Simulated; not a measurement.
# [NO2]− (nitrite) at 6 levels

Wanted: a comparison of 6 runs (UPBE/STO-3G, UPBE0/STO-3G, MP2/STO-3G, UMP2/STO-3G, CCSD(T)/STO-3G, FCI/STO-3G) of [NO2]− (nitrite). 

The results are computed with an electronic-structure code.

13 further runs of the same task are left out: 11 that didn't finish, 2 set aside as unsound or not needed.

## (1) The structure to begin with

The species is [NO2]− (3 atoms), meant as a singlet with charge -1. SMILES: `O=N[O-]`. The O3–N2 distance was set to 1.557 Å, away from the relaxed value.

Bond lengths: O1–N2 1.245 Å, N2–O3 1.557 Å. Angles: O1–N2–O3 116.8°.

## (2) A single-point energy at UPBE/STO-3G (run 1)

The input, in.yaml:

```yaml
crystal:
  periodic: [false, false, false]
  atoms:
    - {symbol: O, position_ang: [0.566397, 1.118101, 0.435503]}
    - {symbol: N, position_ang: [0.569307, -0.119949, 0.299873]}
    - {symbol: O, position_ang: [-0.648590, -0.747260, -0.439610]}
basis:
  gaussian:
    orbitals: STO-3G
magnetization:
  spin_polarized: true
total_charge: -1
accuracy: high
hamiltonian:
  xc: pbe
```

Started as:

```bash
dft run in.yaml --threads 1 --pin off --max-ram 3480MiB --events-out events.jsonl --progress --plain --runs-dir runs
```

The program printed:

```text
Warning: RAYON_NUM_THREADS=1 ignored (pool sized by the plan → 1); use --threads N
Functional definition: PBE
  name "PBE"
  parameter kappa = 0.804
  parameter beta = 0.06672455060314922
  exchange = pbe_x(kappa = kappa, mu = beta*pi^2/3)
  correlation = pbe_c(beta = beta)
251 factors; integrals over basis functions are off by at most 4.2e-8 eV
mean field evaluation 1: about -5490.5370 eV, gradient 2.4e1 eV
mean field evaluation 2: about -5356.7171 eV, gradient 1.5e2 eV
mean field evaluation 4: about -5495.2823 eV, gradient 3.4e0 eV
mean field evaluation 8: about -5495.2823 eV, gradient 3.4e0 eV
mean field evaluation 16: about -5495.2894 eV, gradient 8.2e-8 eV
mean field evaluation 32: about -5493.8210 eV, gradient 3.6e-2 eV
mean field evaluation 64: about -5487.5527 eV, gradient 1.2e1 eV
mean field -5495.28943710 eV, -201.9481619724 hartree, gradient 8.2e-8 eV, S^2 0.000000; 8 other end points of the search recorded, 0 dependent functions left out
reference -5495.28943790 eV, -201.9481620017 hartree; 12, 12 occupied and 3, 3 virtual orbitals, 251 factors
Total energy: -5495.28943790 eV, -201.9481620017 hartree
```

Run time: 3 s. Hardware: 1 thread of Arm Neoverse V1, shared host; peak memory 0.1 GiB.

## (3) A single-point energy at UPBE0/STO-3G (run 2)

The input, run.yaml:

```yaml
crystal:
  periodic: [false, false, false]
  atoms:
    - symbol: O
      position_ang: [0.566397, 1.118101, 0.435503]
    - symbol: "N"
      position_ang: [0.569307, -0.119949, 0.299873]
    - symbol: O
      position_ang: [-0.648590, -0.747260, -0.439610]
basis:
  gaussian:
    orbitals: STO-3G
total_charge: -1
magnetization:
  spin_polarized: true
hamiltonian:
  xc: {name: PBE0}
accuracy: high
```

Started as:

```bash
dft run run.yaml --threads 1 --pin off --max-ram 3480MiB --events-out events.jsonl --progress --plain --runs-dir runs
```

The program printed:

```text
Warning: RAYON_NUM_THREADS=1 ignored (pool sized by the plan → 1); use --threads N
Functional definition: PBE0
  name "PBE0"
  parameter a = 0.25
  parameter kappa = 0.804
  parameter beta = 0.06672455060314922
  exchange = (1 - a)*pbe_x(kappa = kappa, mu = beta*pi^2/3) + a*exact_x
  correlation = pbe_c(beta = beta)
251 factors; integrals over basis functions are off by at most 4.2e-8 eV
mean field evaluation 1: about -5489.9530 eV, gradient 2.5e1 eV
mean field evaluation 2: about -5434.1013 eV, gradient 8.9e1 eV
mean field evaluation 4: about -5494.6864 eV, gradient 8.7e0 eV
mean field evaluation 8: about -5495.1496 eV, gradient 2.1e-1 eV
mean field evaluation 16: about -5495.1500 eV, gradient 9.4e-6 eV
mean field evaluation 32: about -5484.5951 eV, gradient 2.7e1 eV
mean field -5495.22170762 eV, -201.9456729599 hartree, gradient 1.9e-8 eV, S^2 0.318755; 5 other end points of the search recorded, 0 dependent functions left out
reference -5495.22170821 eV, -201.9456729818 hartree; 12, 12 occupied and 3, 3 virtual orbitals, 251 factors
Total energy: -5495.22170821 eV, -201.9456729818 hartree
```

Wall time 2.9 s (1 thread of Arm Neoverse V1, shared host); peak memory 0.1 GiB.

## (4) The energy at MP2/STO-3G (run 3)

The input, in.yaml:

```yaml
basis:
  gaussian:
    orbitals: STO-3G
crystal:
  periodic: [false, false, false]
  atoms:
    - {symbol: O, position_ang: [0.566397, 1.118101, 0.435503]}
    - {symbol: N, position_ang: [0.569307, -0.119949, 0.299873]}
    - {symbol: O, position_ang: [-0.648590, -0.747260, -0.439610]}
total_charge: -1
accuracy: high
correlation:
  method: mp2
  frozen_orbitals: {"N": 1, O: 1}
```

Started as:

```bash
dft run in.yaml --threads 1 --pin off --max-ram 3480MiB --events-out events.jsonl --progress --plain --runs-dir runs
```

The program printed:

```text
Warning: RAYON_NUM_THREADS=1 ignored (pool sized by the plan → 1); use --threads N
Functional definition: HF
  name "HF"
  exchange = exact_x
  correlation = 0
251 factors; integrals over basis functions are off by at most 4.2e-8 eV
mean field evaluation 1: about -5465.3853 eV, gradient 4.0e1 eV
mean field evaluation 2: about -5465.5070 eV, gradient 4.0e1 eV
mean field evaluation 4: about -5472.0391 eV, gradient 8.1e0 eV
mean field evaluation 8: about -5472.6477 eV, gradient 2.3e-1 eV
mean field evaluation 16: about -5472.6366 eV, gradient 9.0e-9 eV
mean field evaluation 32: about -5471.7839 eV, gradient 9.9e0 eV
mean field -5472.63658152 eV, -201.1156848846 hartree, gradient 8.1e-8 eV, S^2 0.000000; 4 other end points of the search recorded, 0 dependent functions left out; unrestricted orbitals would lower it
mean field evaluation 64: about -5473.9022 eV, gradient 6.2e-1 eV
unrestricted determinant -5474.10075070 eV, -201.1694921096 hartree, S^2 1.0240
3 core orbitals not correlated: weight in the atoms' cores, before any rotation towards them, 1.000 or more for the frozen orbitals, at most 0.000 for the correlated occupied ones
reference -5472.63658152 eV, -201.1156848846 hartree; 9, 9 occupied and 3, 3 virtual orbitals, 251 factors
second order -4.20699769 eV of doubles, -0.00000000 eV of singles
Total energy: -5476.84357921 eV, -201.2702891980 hartree
```

Wall time 0.2 s (1 thread of Arm Neoverse V1, shared host).

Runs 4 to 5 aren't shown in full; the table further down has their settings and results.

## (5) The energy at FCI/STO-3G (run 6)

The input, run.yaml:

```yaml
crystal:
  periodic: [false, false, false]
  atoms:
    - symbol: O
      position_ang: [0.566397, 1.118101, 0.435503]
    - symbol: N
      position_ang: [0.569307, -0.119949, 0.299873]
    - symbol: O
      position_ang: [-0.648590, -0.747260, -0.439610]
basis:
  gaussian: {orbitals: STO-3G}
correlation: {method: fci, frozen_orbitals: {"N": 1, O: 1}}
total_charge: -1
accuracy: high
```

Started as:

```bash
dft run run.yaml --threads 1 --pin off --max-ram 3480MiB --events-out events.jsonl --progress --plain --runs-dir runs
```

The program printed:

```text
Warning: RAYON_NUM_THREADS=1 ignored (pool sized by the plan → 1); use --threads N
Functional definition: HF
  name "HF"
  exchange = exact_x
  correlation = 0
251 factors; integrals over basis functions are off by at most 4.2e-8 eV
mean field evaluation 1: about -5465.3853 eV, gradient 4.0e1 eV
mean field evaluation 2: about -5465.5070 eV, gradient 4.0e1 eV
mean field evaluation 4: about -5472.0391 eV, gradient 8.1e0 eV
mean field evaluation 8: about -5472.6477 eV, gradient 2.3e-1 eV
mean field evaluation 16: about -5472.6366 eV, gradient 9.0e-9 eV
mean field evaluation 32: about -5471.7839 eV, gradient 9.9e0 eV
mean field -5472.63658152 eV, -201.1156848846 hartree, gradient 8.1e-8 eV, S^2 0.000000; 4 other end points of the search recorded, 0 dependent functions left out; unrestricted orbitals would lower it
mean field evaluation 64: about -5472.1175 eV, gradient 1.0e1 eV
unrestricted determinant -5474.10075070 eV, -201.1694921096 hartree, S^2 1.0240
3 core orbitals not correlated: weight in the atoms' cores, before any rotation towards them, 1.000 or more for the frozen orbitals, at most 0.000 for the correlated occupied ones
reference -5472.63658152 eV, -201.1156848846 hartree; 9, 9 occupied and 3, 3 virtual orbitals, 251 factors
state -5478.60934240 eV, -201.3351797985 hartree
Total energy: -5478.60934240 eV, -201.3351797985 hartree
```

Run time: 0.61 s. Hardware: 1 thread of Arm Neoverse V1, shared host.

## (6) All runs side by side

```tsv
run	level	frozen core orbitals	energy (Eh)	wall time
1	UPBE/STO-3G	–	-201.948162	3 s
2	UPBE0/STO-3G	–	-201.945673	2.9 s
3	MP2/STO-3G	3	-201.270289	0.2 s
4	UMP2/STO-3G	3	-201.259323	0.53 s
5	CCSD(T)/STO-3G	3	-201.327916	0.24 s
6	FCI/STO-3G	3	-201.335180	0.61 s
```

## (7) What came out

| quantity | value |
| --- | --- |
| run 6: total energy | -201.33518 Eh |
| run 6: correlation energy (3 core orbitals frozen) | -219.5 mEh |

What this shows: Against full CI in this basis: MP2 +64.9 mEh; UMP2 +75.9 mEh; CCSD(T) +7.3 mEh. Totals of different functionals can't be ranked against each other. In run 5 the T1 diagnostic is large, so a single reference may not serve. In runs 3, 5 the log says that unrestricted orbitals would lower the reference, so the values rest on an unstable closed-shell determinant (other closed-shell runs at this shape may share the fault). In runs 1, 2, 3, 4, 5, 6 the basis is minimal, so the values are rough. Spin contamination of the reference: run 4 ⟨S²⟩ = 1.02, run 2 ⟨S²⟩ = 0.32. Where it is this large, the reference is a mixture of spin states, and values that rest on it are in doubt. All runs together took 7.4 s, the longest 3 s.
